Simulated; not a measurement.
System: 1T (CdI2-type) TiS2. Method: r²SCAN-D4 (PAW).

Run with plane-wave cutoff 560 eV, 18×18×10 k mesh (along the axes of the cell as run), Fermi–Dirac smearing 0.05 eV, no spin polarisation, scalar-relativistic PAW data made under PBE.

Response to compression and expansion:

Shape and atoms are relaxed at each volume.

```json
[
 {"V (Å³/atom)": "18.694", "P (GPa)": "1.45", "direct gap at Γ (eV)": "0.605", "smallest gap on the k mesh (eV)": "0.087", "c (Å)": "5.624"},
 {"V (Å³/atom)": "19.083", "P (GPa)": "0.65", "direct gap at Γ (eV)": "0.614", "smallest gap on the k mesh (eV)": "0.128", "c (Å)": "5.706"},
 {"V (Å³/atom)": "19.473", "P (GPa)": "0.00", "direct gap at Γ (eV)": "0.624", "smallest gap on the k mesh (eV)": "0.165", "c (Å)": "5.791"},
 {"V (Å³/atom)": "19.862", "P (GPa)": "-0.50", "direct gap at Γ (eV)": "0.631", "smallest gap on the k mesh (eV)": "0.198", "c (Å)": "5.881"},
 {"V (Å³/atom)": "20.252", "P (GPa)": "-0.88", "direct gap at Γ (eV)": "0.638", "smallest gap on the k mesh (eV)": "0.226", "c (Å)": "5.975"}
]
```

The fundamental gap (0.16 eV at the equilibrium volume, on the SCF mesh) lies elsewhere than Γ–Γ.

Note: the bulk modulus comes from volumes at which shape and atoms were relaxed.
